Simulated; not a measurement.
Starting geometry of a relaxation: Hydrogen peroxide (intended: SMILES OO), torsions set: H3-O1-O2-H4 = 120 deg.

```xyz
4

O     -0.5690    -0.2241     0.4326
O      0.6931    -0.1798    -0.2210
H     -1.1820    -0.2512    -0.3137
H      1.0579     0.6552     0.1021
```
Charge 0, spin multiplicity 1.

Q: Where does a relaxation with frozen-core MP2/def2-TZVP, restricted take it?

A: After 6 energy evaluations the energy has fallen by 0.019 eV and the intended bonds are there. The end point (C2): minimum. The set torsions now read 117°.

Final geometry:
```xyz
4

O     -0.5754    -0.2336     0.4510
O      0.7071    -0.1949    -0.2261
H     -1.1623    -0.2312    -0.3197
H      1.0306     0.6599     0.0948
```

Bonds are judged by distance (1.2 times the sum of covalent radii, 1.32 for bridging hydrogen, 1.5 where pieces are held stiffly; atoms across a flat four-ring of two O, N, S or halogen bridges, and doubly bridged s-block atoms, are not joined).
